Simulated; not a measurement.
Spin states of BH ([BH]). Each multiplicity (1, 3, 5) was relaxed separately from this start (or a copy with other small noise):

```xyz
2

B      0.6093    -0.0088     0.0007
H     -0.6093     0.0088    -0.0007
```

Charge 0. Energies are electronic, without zero-point terms. Only these multiplicities were tried. The multiplicity alone is fixed; the spatial state is the one that the search reached.

Results with Hartree-Fock/cc-pVTZ (unrestricted):

```
state                          ΔE (kcal/mol)  <S²>  point group                                        bonding                                                        Hessian
-----------------------------  -------------  ----  -----------  ---------------------------------------------  -------------------------------------------------------------
broken-symmetry M_S = 0 state            0.0  0.48          C∞v                                     same bonds                                                        minimum
triplet                                 12.5  2.00          C∞v                                     same bonds                                                        minimum
quintet                                116.4  6.00          C∞v  separated B + H (closest contact B···H 3.8 Å)  shallow minimum of a very loose contact (lowest mode 32 cm⁻¹)
```

- broken-symmetry M_S = 0 state: Bonds (Å): B1–H2 1.212.
- triplet: Distances (Å): B1–H2 1.179.
- quintet: Shortest distance (Å): B1···H2 3.83.

broken-symmetry M_S = 0 state: With <S²> = 0.48, this M_S = 0 solution mixes singlet and triplet and is not a pure singlet.
quintet: Which piece holds the spin is not read from the run.
quintet: Distances between the pieces and their soft modes are only loosely converged.
